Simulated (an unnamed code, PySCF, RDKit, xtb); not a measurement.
**CH4LiSi+: a search for the lowest isomer**

Task: start from the formula CH4LiSi+ (charge +1), draw up candidate structures, narrow them down in stages, and characterise the one that lies lowest at 298.15 K.

The funnel: GFN2-xTB relaxations, single points with a density functional, relaxations at r2SCAN-D4/def2-TZVP, harmonic vibrations, and a last energy at a higher level. All values are calculated.

9 further runs of the same task are left out: 9 set aside as unsound or not needed.

### Step 1. Drawing up candidates

A program enumerates the bonding patterns with one Lewis structure each (two rings at most, one unusual centre or charged pair), with their diastereomers. O–O, O–halogen and N–halogen bonds and N–N–N chains are not drawn. That gives 5 candidates.

```csv
label,SMILES,spin
c219,[CH2+][Li-][SiH2+],singlet
c430,[Li][SiH2][CH2+],singlet
c434,[Li][SiH+]C,singlet
c590,[Li][CH+][SiH3],singlet
c763,[Li][CH2][SiH2+],singlet
```

Candidates are built by distance geometry, with a force field where one applies, in up to four conformers (letters a to d). 6 starts with atoms placed at random are added, to find patterns that the rules miss.

### Step 2. Search with GFN2-xTB

All 11 starts are relaxed the same way. One of them, c528 (atoms placed at random), in full:

File start.xyz:

```xyz
7
c528
C      0.524020     0.467910     1.766720
Li    -0.538790     0.605660    -0.481450
Si     2.136540    -0.814050    -0.007100
H     -1.081120    -0.938510    -1.339480
H      0.123290     1.493270     1.582420
H      0.105170     0.188210    -2.178080
H      1.336060     0.761270     0.597110
```

On the command line:

```
$ xtb start.xyz --gfn 2 --opt --chrg 1
```

What it wrote, shortened:

```text
* xtb version 6.7.1
[...]
          :  # basis functions                  22          :
[...]
          :  # electrons                        12          :
[...]
          :  Hamiltonian                  GFN2-xTB          :
[...]
          :  net charge                          1          :
          :  unpaired electrons                  0          :
[...]
   *** convergence criteria satisfied after 61 iterations ***
[...]
   *** GEOMETRY OPTIMIZATION CONVERGED AFTER 31 ITERATIONS ***
[...]
   *** convergence criteria satisfied after 3 iterations ***
[...]
         ::                     SUMMARY                     ::
         :::::::::::::::::::::::::::::::::::::::::::::::::::::
         :: total energy              -5.704232107079 Eh    ::
         :: gradient norm              0.000332423347 Eh/a0 ::
         :: HOMO-LUMO gap              2.563623612291 eV    ::
         ::.................................................::
         :: SCC energy                -5.796403955806 Eh    ::
         :: -> isotropic ES            0.104326033776 Eh    ::
         :: -> anisotropic ES         -0.006421139300 Eh    ::
         :: -> anisotropic XC         -0.004698387628 Eh    ::
         :: -> dispersion             -0.002060692134 Eh    ::
         :: repulsion energy           0.092171848727 Eh    ::
         :: add. restraining           0.000000000000 Eh    ::
         :: total charge               1.000000000000 e     ::
         :::::::::::::::::::::::::::::::::::::::::::::::::::::
[...]
         6        2.0000           -0.5195312             -14.1372 (HOMO)
         7                         -0.4253197             -11.5735 (LUMO)
[...]
     #   Z          covCN         q      C6AA      α(0)
     1   6          3.489    -0.333    29.901     8.147
     2   3          1.652     0.499    34.205    17.689
     3  14          1.555     0.480   183.887    28.882
     4   1          0.842     0.025     2.685     2.569
     5   1          0.926     0.108     1.715     2.048
     6   1          0.615     0.120     1.899     2.239
     7   1          0.925     0.101     1.771     2.081
[...]
     #   Z sym  total        # sym  WBO       # sym  WBO       # sym  WBO
 ---------------------------------------------------------------------------
     1   6      3.923 --     3      1.818     5      0.913     7      0.907
                             2      0.278
     2   3      0.908 --     3      0.311     1      0.278     4      0.148
                             6      0.123
     3  14      2.240 --     1      1.818     2      0.311
     4   1      0.999 --     6      0.852     2      0.148
     5   1      0.988 --     1      0.913
     6   1      0.985 --     4      0.852     2      0.123
     7   1      0.990 --     1      0.907
 ---------------------------------------------------------------------------
[...]
molecular dipole:
                 x           y           z       tot (Debye)
 q only:        0.541      -0.706      -0.099
   full:        0.274      -0.605       0.194       1.758
molecular quadrupole (traceless):
[...]
          | TOTAL ENERGY               -5.704232107079 Eh   |
          | GRADIENT NORM               0.000332423347 Eh/α |
          | HOMO-LUMO GAP               2.563623612291 eV   |
           -------------------------------------------------
[...]
```

### Step 3. What the search left

11 of the 11 relaxations converged; 6 ended on a minimum already found. 5 distinct structures remain:

```csv
label,start,SMILES after,spin,energy (kcal/mol),note
c434a,drawn,[Li][SiH+]C,singlet,0.0,
c763a,drawn and random,[Li][CH2][SiH2+],singlet,11.7,
c296,random,[LiH][Si][CH3] ‡,singlet,21.2,
c519,random,[CH3][Si].[LiH] ‡,singlet,26.5,fell apart
c543,random,[H][H].[Li]1[CH2][Si]1 ‡,singlet,37.9,loosely bound
```

‡ marks the bonded skeleton alone, with all bonds drawn single: no Lewis structure was assigned that passes a check against the bond lengths.

### Step 4. Second filter: single points

A choice of the minima (the low ones first, few conformers of a pattern, up to a cap) and the lowest that fell apart get a single point at r2SCAN-D4/def2-SVP on the tight-binding geometry, and one at HF/STO-3G for comparison. The lowest singlets are also tried as triplets at the same geometry (label ending in t). The first, c434a:

File input.yaml:

```yaml
crystal:
  periodic: [false, false, false]
  atoms:
    - {symbol: C, position_ang: [0.238783, 0.971189, -0.278142]}
    - {symbol: Li, position_ang: [-3.091761, -0.407380, 1.563137]}
    - {symbol: Si, position_ang: [-1.056567, -0.407122, -0.076268]}
    - {symbol: H, position_ang: [-0.576193, -1.400371, -1.067573]}
    - {symbol: H, position_ang: [-0.226512, 1.924095, -0.528592]}
    - {symbol: H, position_ang: [0.794504, 1.132926, 0.644580]}
    - {symbol: H, position_ang: [0.968340, 0.750774, -1.059565]}
basis:
  gaussian:
    orbitals: def2-SVP
total_charge: 1
scf:
  lower_state_search: "off"
hamiltonian:
  xc: {name: r2SCAN}
  dispersion: d4
```

On the command line:

```
$ dft run input.yaml --threads 2 --pin off --max-ram 4350MiB --events-out events.jsonl --progress --plain --runs-dir runs
```

What it wrote, shortened:

```text
Warning: RAYON_NUM_THREADS=2 ignored (pool sized by the plan → 2); use --threads N
Functional definition: r2SCAN
  name "r2SCAN"
[...]
722 factors; their error is unknown
[...]
mean field -9172.31685598 eV, -337.0764272378 hartree, gradient 1.8e-6 eV, S^2 0.000000; 0 other end points of the search recorded, 0 dependent functions left out
reference -9172.31687104 eV, -337.0764277909 hartree; 13, 13 occupied and 48, 48 virtual orbitals, 722 factors
Total energy: -9172.33665252 eV, -337.0771547470 hartree
Checks for a lower state left out: stability, starts, cluster_reference, orbital_swaps, neighbouring_geometries, increment
```

Run time: 0.87 s. Hardware: 2 threads of Arm Neoverse V2, shared host.

Relative energies in kcal/mol, each column from its lowest structure that stays in one piece:

```csv
label,SMILES,spin,GFN2-xTB,HF/STO-3G,r2SCAN-D4/def2-SVP
c763a,[Li][CH2][SiH2+],singlet,11.7,33.3,0.0
c434a,[Li][SiH+]C,singlet,0.0,0.0,0.6
c296,[LiH][Si][CH3] ‡,singlet,21.2,49.5,32.0
c434at,[Li][SiH+]C,triplet,–,–,41.6
c543,[H][H].[Li]1[CH2][Si]1 ‡,singlet,37.9,65.7,42.4
c296t,[LiH][Si][CH3] ‡,triplet,–,–,61.5
c763at,[Li][CH2][SiH2+],triplet,–,–,67.3
c519,[CH3][Si].[LiH] ‡,singlet,26.5,73.3,70.1
```

‡ marks the bonded skeleton alone, with all bonds drawn single: no Lewis structure was assigned that passes a check against the bond lengths.

### Step 5. Relaxing the best candidates

3 candidates are relaxed at r2SCAN-D4/def2-TZVP (chosen among the lowest in one piece). The first, c763a:

File input.yaml:

```yaml
crystal:
  periodic: [false, false, false]
  atoms:
    - {symbol: C, position_ang: [-0.828697, -0.154292, -0.029029]}
    - {symbol: Li, position_ang: [-2.483623, -0.343431, 1.220144]}
    - {symbol: Si, position_ang: [0.326829, 1.186014, -0.363550]}
    - {symbol: H, position_ang: [-1.381109, -0.445029, -0.926386]}
    - {symbol: H, position_ang: [-0.322543, -1.029144, 0.387323]}
    - {symbol: H, position_ang: [1.560930, 1.373818, 0.389685]}
    - {symbol: H, position_ang: [0.109713, 2.176902, -1.410696]}
basis:
  gaussian:
    orbitals: def2-TZVP
total_charge: 1
hamiltonian:
  xc: r2scan
  dispersion: d4
scf:
  lower_state_search: off
relax:
  f_tol: 0.003
```

On the command line:

```
$ dft run input.yaml --threads 2 --pin off --max-ram 4350MiB --events-out events.jsonl --progress --plain --runs-dir runs
```

What it wrote, shortened:

```text
Warning: RAYON_NUM_THREADS=2 ignored (pool sized by the plan → 2); use --threads N
[...]
Functional definition: r2SCAN
  name "r2SCAN"
[...]
737 factors; their error is unknown
[...]
mean field -9176.40794799 eV, -337.2267720960 hartree, gradient 6.9e-6 eV, S^2 0.000000; 0 other end points of the search recorded, 0 dependent functions left out
[...]
reference -9176.40796235 eV, -337.2267726235 hartree; 13, 13 occupied and 93, 93 virtual orbitals, 737 factors
relax step   1: F+E_penalty+E_count = -9176.42865343 eV  Δ(F+E_penalty+E_count) = +0.000e0 eV  max|allowed force component| = 1.577e0 eV/Å  Δτ_max = 0.0000 Å  (16 SCF iters, accepted)
[...]
relax step   6: F+E_penalty+E_count = -9176.63179384 eV  Δ(F+E_penalty+E_count) = -4.317e-4 eV  max|allowed force component| = 1.017e-2 eV/Å  Δτ_max = 0.0248 Å  (22 SCF iters, accepted)
[...]
relax step   7: F+E_penalty+E_count = -9176.63181953 eV  Δ(F+E_penalty+E_count) = -2.570e-5 eV  max|allowed force component| = 2.481e-3 eV/Å  Δτ_max = 0.0019 Å  (13 SCF iters, accepted)
Total energy: -9176.63183473 eV, -337.2349997818 hartree
Atom 0 at    -0.693012    -0.283836    -0.195996 Å, force     0.000472    -0.001881    -0.001221 eV/Å
Atom 1 at    -2.256321     0.038778     1.207520 Å, force    -0.000632     0.000131     0.000569 eV/Å
Atom 2 at     0.291193     1.119134    -0.364300 Å, force    -0.000853    -0.000186     0.000607 eV/Å
Atom 3 at    -1.404746    -0.535674    -0.983395 Å, force     0.002292     0.000674     0.002243 eV/Å
Atom 4 at    -0.315450    -1.137659     0.368290 Å, force    -0.001036     0.002481    -0.001843 eV/Å
Atom 5 at     1.425066     1.370229     0.542353 Å, force    -0.000315    -0.000496    -0.000430 eV/Å
Atom 6 at    -0.065230     2.193866    -1.306982 Å, force     0.000073    -0.000722     0.000076 eV/Å
Dipole moment:    -1.222465    -0.159040     0.914321 e Å
Checks for a lower state left out: stability, starts, cluster_reference, orbital_swaps, neighbouring_geometries, increment
```

Wall time 8.7 s (2 threads of Arm Neoverse V2, shared host).

Energy change by step (eV): 0.0000, -0.1271, -0.1885, -0.1995, -0.2027, -0.2031, -0.2032.

After the run. Bond lengths: C1–Li2 2.126 Å, C1–Si3 1.722 Å, C1–H4 1.091 Å, C1–H5 1.091 Å, Si3–H6 1.473 Å, Si3–H7 1.473 Å. Angles: Li2–C1–Si3 111.2°, Li2–C1–H4 91.8°, Li2–C1–H5 91.8°, Si3–C1–H4 119.4°, Si3–C1–H5 119.4°, C1–Si3–H6 121.2°, C1–Si3–H7 121.2°, H4–C1–H5 114.7°, H6–Si3–H7 117.1°.

### Step 6. The relaxed candidates

```csv
label,spin,r2SCAN-D4/def2-SVP (kcal/mol),"r2SCAN-D4/def2-TZVP, relaxed (kcal/mol)",time,note
c763a,singlet,0.0,0.0,8.7 s,
c434a,singlet,0.6,2.8,28 s,
c296,singlet,32.0,14.2,30 s,rearranged to [H]1[Li][CH3][Si]1 ‡
```

‡ marks the bonded skeleton alone, with all bonds drawn single: no Lewis structure was assigned that passes a check against the bond lengths.

c763a: Bond lengths: C1–Li2 2.126 Å, C1–Si3 1.722 Å, C1–H4 1.091 Å, C1–H5 1.091 Å, Si3–H6 1.473 Å, Si3–H7 1.473 Å. Angles: Li2–C1–Si3 111.2°, Li2–C1–H4 91.8°, Li2–C1–H5 91.8°, Si3–C1–H4 119.4°, Si3–C1–H5 119.4°, C1–Si3–H6 121.2°, C1–Si3–H7 121.2°, H4–C1–H5 114.7°, H6–Si3–H7 117.1°.

c434a: Bond lengths: C1–Si3 1.846 Å, Li2–Si3 2.616 Å, Si3–H4 1.498 Å, C1–H5 1.088 Å, C1–H6 1.099 Å, C1–H7 1.099 Å. Angles: C1–Si3–Li2 132.9°, C1–Si3–H4 102.9°, Li2–Si3–H4 124.2°, Si3–C1–H5 115.3°, Si3–C1–H6 108.8°, Si3–C1–H7 108.8°, H5–C1–H6 109.4°, H5–C1–H7 109.4°, H6–C1–H7 104.5°.

c296: Bond lengths: C1–Li2 2.251 Å, C1–Si3 1.934 Å, C1–H4 1.105 Å, Li2–H5 1.810 Å, Si3–H5 1.579 Å, C1–H6 1.105 Å, C1–H7 1.091 Å. Some angles: Li2–C1–Si3 82.3°, Li2–H5–Si3 109.0°, C1–Li2–H5 76.6°, Li2–C1–H4 70.0°, Li2–C1–H6 70.0°, Li2–C1–H7 168.3°, Si3–C1–H4 114.8°, Si3–C1–H6 114.8°, Si3–C1–H7 109.4°, C1–Si3–H5 92.1°.

### Step 7. Are they minima? Harmonic frequencies

The lowest few in one piece go on as finalists. Harmonic vibrations at r2SCAN-D4/def2-TZVP test each finalist and give the zero-point energy and the thermal terms. The first, c763a:

File input.yaml:

```yaml
crystal:
  periodic: [false, false, false]
  atoms:
    - symbol: C
      position_ang: [-0.693012, -0.283836, -0.195996]
    - symbol: Li
      position_ang: [-2.256321, 0.038778, 1.207520]
    - symbol: Si
      position_ang: [0.291193, 1.119134, -0.364300]
    - symbol: H
      position_ang: [-1.404746, -0.535674, -0.983395]
    - symbol: H
      position_ang: [-0.315450, -1.137659, 0.368290]
    - symbol: H
      position_ang: [1.425066, 1.370229, 0.542353]
    - symbol: H
      position_ang: [-0.065230, 2.193866, -1.306982]
basis:
  gaussian: {orbitals: def2-TZVP}
total_charge: 1
hamiltonian: {xc: r2scan, dispersion: d4}
scf: {lower_state_search: off}
phonons: {}
```

On the command line:

```
$ dft run input.yaml --threads 2 --pin off --max-ram 4350MiB --events-out events.jsonl --progress --plain --runs-dir runs
```

What it wrote, shortened:

```text
Warning: RAYON_NUM_THREADS=2 ignored (pool sized by the plan → 2); use --threads N
Functional definition: r2SCAN
  name "r2SCAN"
[...]
737 factors; their error is unknown
[...]
mean field -9176.61141111 eV, -337.2342492278 hartree, gradient 3.6e-6 eV, S^2 0.000000; 0 other end points of the search recorded, 0 dependent functions left out
[...]
reference -9176.61142631 eV, -337.2342497861 hartree; 13, 13 occupied and 93, 93 virtual orbitals, 737 factors
[...]
737 factors; their error is unknown
mean field -9176.61130602 eV, -337.2342453658 hartree, gradient 3.1e-6 eV, S^2 0.000000; 0 other end points of the search recorded, 0 dependent functions left out
[...]
reference -9176.61132123 eV, -337.2342459247 hartree; 13, 13 occupied and 93, 93 virtual orbitals, 737 factors
[...]
737 factors; their error is unknown
[...]
Total energy: -9176.63183773 eV, -337.2349998920 hartree
Atom 0 at    -0.693012    -0.283836    -0.195996 Å, force     0.000639    -0.001777    -0.001302 eV/Å
Atom 1 at    -2.256321     0.038778     1.207520 Å, force    -0.000725     0.000169     0.000661 eV/Å
Atom 2 at     0.291193     1.119134    -0.364300 Å, force    -0.000929    -0.000347     0.000609 eV/Å
Atom 3 at    -1.404746    -0.535674    -0.983395 Å, force     0.002302     0.000671     0.002228 eV/Å
Atom 4 at    -0.315450    -1.137659     0.368290 Å, force    -0.001023     0.002486    -0.001858 eV/Å
Atom 5 at     1.425066     1.370229     0.542353 Å, force    -0.000322    -0.000490    -0.000417 eV/Å
Atom 6 at    -0.065230     2.193866    -1.306982 Å, force     0.000059    -0.000711     0.000079 eV/Å
Dipole moment:    -1.222463    -0.159040     0.914319 e Å
Vibrations: 150.88 226.49 417.19 480.58 607.20 742.30 770.07 872.04 922.12 989.07 1369.43 2279.73 2317.55 3080.18 3171.62 cm⁻¹, zero-point energy 1.140436 eV
Checks for a lower state left out: stability, starts, cluster_reference, orbital_swaps, neighbouring_geometries, increment
```

Run time: 44 s. Hardware: 2 threads of Arm Neoverse V2, shared host.

### Step 8. Thermal terms of the finalists

At 298.15 K and 1 atm, ideal gas, rigid rotor and harmonic oscillator:

```csv
label,SMILES,spin,point group,lowest mode (cm⁻¹),zero-point (kcal/mol),G − E (kcal/mol)
c763a,[Li][CH2][SiH2+],singlet,Cs,151,26.3,9.7
c434a,[Li][SiH+]C,singlet,Cs,70,27.6,10.3
c296,[H]1[Li][CH3][Si]1 ‡,singlet,Cs,141,27.3,10.6
```

‡ marks the bonded skeleton alone, with all bonds drawn single: no Lewis structure was assigned that passes a check against the bond lengths.

### Step 9. Energies at the top level

Each finalist gets a single point at CCSD(T)/def2-TZVPP.

c763a, CCSD(T)/def2-TZVPP:

File input.yaml:

```yaml
crystal:
  periodic: [false, false, false]
  atoms:
    - {symbol: C, position_ang: [-0.693012, -0.283836, -0.195996]}
    - {symbol: Li, position_ang: [-2.256321, 0.038778, 1.207520]}
    - {symbol: Si, position_ang: [0.291193, 1.119134, -0.364300]}
    - {symbol: H, position_ang: [-1.404746, -0.535674, -0.983395]}
    - {symbol: H, position_ang: [-0.315450, -1.137659, 0.368290]}
    - {symbol: H, position_ang: [1.425066, 1.370229, 0.542353]}
    - {symbol: H, position_ang: [-0.065230, 2.193866, -1.306982]}
basis:
  gaussian: {orbitals: def2-TZVPP}
total_charge: 1
correlation: {method: ccsd_t, frozen_orbitals: {H: 0, Si: 5, C: 1, Li: 0}}
```

On the command line:

```
$ dft run input.yaml --threads 2 --pin off --max-ram 4350MiB --events-out events.jsonl --progress --plain --runs-dir runs
```

What it wrote, shortened:

```text
Warning: RAYON_NUM_THREADS=2 ignored (pool sized by the plan → 2); use --threads N
Functional definition: HF
  name "HF"
[...]
881 factors; integrals over basis functions are off by at most 1.1e-3 eV
[...]
mean field -9153.16239484 eV, -336.3725137741 hartree, gradient 6.3e-6 eV, S^2 0.000000; 0 other end points of the search recorded, 0 dependent functions left out
6 core orbitals not correlated: weight in the atoms' cores, before any rotation towards them, 1.000 or more for the frozen orbitals, at most 0.000 for the correlated occupied ones
reference -9153.16239484 eV, -336.3725137741 hartree; 7, 7 occupied and 135, 135 virtual orbitals, 881 factors
second order -8.79225970 eV of doubles, -0.00000000 eV of singles
cycle   1  -9.38653462 eV  change   -5.9e-1 eV  update   7.0e-2
[...]
cycle   9  -9.70884451 eV  change    1.0e-5 eV  update   1.5e-5
perturbative correction -0.36399226 eV, -0.0133764689 hartree
Total energy: -9163.23523161 eV, -336.7426836979 hartree
```

Run time: 6.6 s. Hardware: 2 threads of Arm Neoverse V2, shared host; peak memory 0.89 GiB.

### Step 10. c434a at CCSD(T)/def2-TZVPP

File input.yaml:

```yaml
crystal:
  periodic: [false, false, false]
  atoms:
    - {symbol: C, position_ang: [0.213356, 1.015108, -0.300746]}
    - {symbol: Li, position_ang: [-3.380266, -0.360034, 1.118578]}
    - {symbol: Si, position_ang: [-0.998828, -0.335468, 0.037087]}
    - {symbol: H, position_ang: [-0.294397, -1.553280, -0.477605]}
    - {symbol: H, position_ang: [-0.104512, 2.010947, 0.002594]}
    - {symbol: H, position_ang: [1.164576, 0.768962, 0.191438]}
    - {symbol: H, position_ang: [0.450665, 1.017876, -1.373769]}
basis:
  gaussian:
    orbitals: def2-TZVPP
total_charge: 1
correlation:
  method: ccsd_t
  frozen_orbitals: {H: 0, Si: 5, C: 1, Li: 0}
```

On the command line:

```
$ dft run input.yaml --threads 2 --pin off --max-ram 4350MiB --events-out events.jsonl --progress --plain --runs-dir runs
```

What it wrote, shortened:

```text
Warning: RAYON_NUM_THREADS=2 ignored (pool sized by the plan → 2); use --threads N
Functional definition: HF
  name "HF"
[...]
877 factors; integrals over basis functions are off by at most 1.1e-3 eV
[...]
mean field -9153.30920545 eV, -336.3779089645 hartree, gradient 5.6e-6 eV, S^2 0.000000; 0 other end points of the search recorded, 0 dependent functions left out
6 core orbitals not correlated: weight in the atoms' cores, before any rotation towards them, 1.000 or more for the frozen orbitals, at most 0.000 for the correlated occupied ones
reference -9153.30920545 eV, -336.3779089645 hartree; 7, 7 occupied and 135, 135 virtual orbitals, 877 factors
second order -8.50819381 eV of doubles, -0.00000000 eV of singles
cycle   1  -9.24231466 eV  change   -7.3e-1 eV  update   7.0e-2
[...]
cycle   9  -9.56968161 eV  change   -7.0e-6 eV  update   1.7e-5
perturbative correction -0.30834727 eV, -0.0113315533 hartree
Total energy: -9163.18723433 eV, -336.7409198303 hartree
```

Wall time 6.6 s (2 threads of Arm Neoverse V2, shared host); peak memory 0.88 GiB.

For c296 the log finds that unrestricted Hartree-Fock orbitals lie lower, a sign to watch the closed-shell reference there.

### Step 11. Putting it together

Energies in kcal/mol from c763a; G adds the thermal terms to the CCSD(T)/def2-TZVPP energy.

```csv
label,SMILES,spin,r2SCAN-D4/def2-TZVP,HF/def2-TZVPP,MP2/def2-TZVPP,CCSD(T)/def2-TZVPP,G,share at equilibrium,T1
c763a,[Li][CH2][SiH2+],singlet,0.0,0.0,0.0,0.0,0.0,94.6 %,0.014
c434a,[Li][SiH+]C,singlet,2.8,-3.4,3.2,1.1,1.7,5.4 %,0.011
c296,[H]1[Li][CH3][Si]1 ‡,singlet,14.2,10.6,13.5,10.3,11.2,< 0.1 %,0.011
```

‡ marks the bonded skeleton alone, with all bonds drawn single: no Lewis structure was assigned that passes a check against the bond lengths.

Lowest found: c763a, `[Li][CH2][SiH2+]`, a singlet of point group Cs. Bond lengths: C1–Li2 2.126 Å, C1–Si3 1.722 Å, C1–H4 1.091 Å, C1–H5 1.091 Å, Si3–H6 1.473 Å, Si3–H7 1.473 Å. Angles: Li2–C1–Si3 111.2°, Li2–C1–H4 91.8°, Li2–C1–H5 91.8°, Si3–C1–H4 119.4°, Si3–C1–H5 119.4°, C1–Si3–H6 121.2°, C1–Si3–H7 121.2°, H4–C1–H5 114.7°, H6–Si3–H7 117.1°.

```xyz
7

C    -0.6930   -0.2838   -0.1960
Li   -2.2563    0.0388    1.2075
Si    0.2912    1.1191   -0.3643
H    -1.4047   -0.5357   -0.9834
H    -0.3155   -1.1377    0.3683
H     1.4251    1.3702    0.5424
H    -0.0652    2.1939   -1.3070
```

(Continued in part 2 of 2.)
